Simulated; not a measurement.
Pulling on the C1–H2 bond in CH3 (SMILES [CH3]) (multiplicity 2 held, fragments rigid). Energies count from the point at 1.079 Å.
Geometry at that point (charge 0, multiplicity 2):
```xyz
4

C      0.0000     0.0000     0.0000
H      1.0691    -0.1456    -0.0023
H     -0.6606    -0.8531     0.0045
H     -0.4085     0.9987    -0.0022
```

Restricted levels (R-, RO-) in cc, def2 and unpolarised 6-31G sets keep to the state of the molecule at rest. U- levels take the lowest unrestricted solution at each point, which mixes spins at long bonds. Active spaces are followed from a long bond inwards. Curves can end on different states.

Frozen-core correlation.

Programs: an electronic-structure code.

Energies in eV.

| R (Å) | U-HF/cc-pVDZ | RO-SCS-MP2/cc-pVDZ | U-CCSD/cc-pVDZ | CASSCF(3,3)/cc-pVDZ | FIC-MRCISD+Q on CASSCF(3,3)/cc-pVDZ |
|---|---|---|---|---|---|
| 0.863 | 1.44 | 1.53 | 1.55 | 1.58 | 1.55 |
| 0.971 | 0.29 | 0.34 | 0.34 | 0.36 | 0.35 |
| 1.079 | 0.00 | 0.00 | 0.00 | 0.00 | 0.00 |
| 1.187 | 0.18 | 0.14 | 0.13 | 0.10 | 0.13 |
| 1.295 | 0.61 | 0.54 | 0.51 | 0.44 | 0.50 |
| 1.457 | 1.46 | 1.35 | 1.28 | 1.13 | 1.27 |
| 1.619 | 2.30 | 2.22 | 2.10 | 1.86 | 2.07 |
| 1.888 | 3.19 | 3.57 | 3.31 | 2.89 | 3.21 |
| 2.158 | 3.56 | 4.66 | 4.13 | 3.57 | 4.00 |
| 2.482 | 3.72 | 5.60 | 4.60 | 3.99 | 4.50 |
| 2.913 | 3.79 | 6.30 | 4.77 | 4.19 | 4.74 |
| 3.453 | 3.80 | 6.44 | 4.80 | 4.24 | 4.81 |

Doubts at one or more of the structures used: a spin-contaminated determinant (U-HF/cc-pVDZ, U-CCSD/cc-pVDZ); a restricted determinant that unrestricted orbitals would lower (RO-SCS-MP2/cc-pVDZ); T1 above 0.05 (U-CCSD/cc-pVDZ).
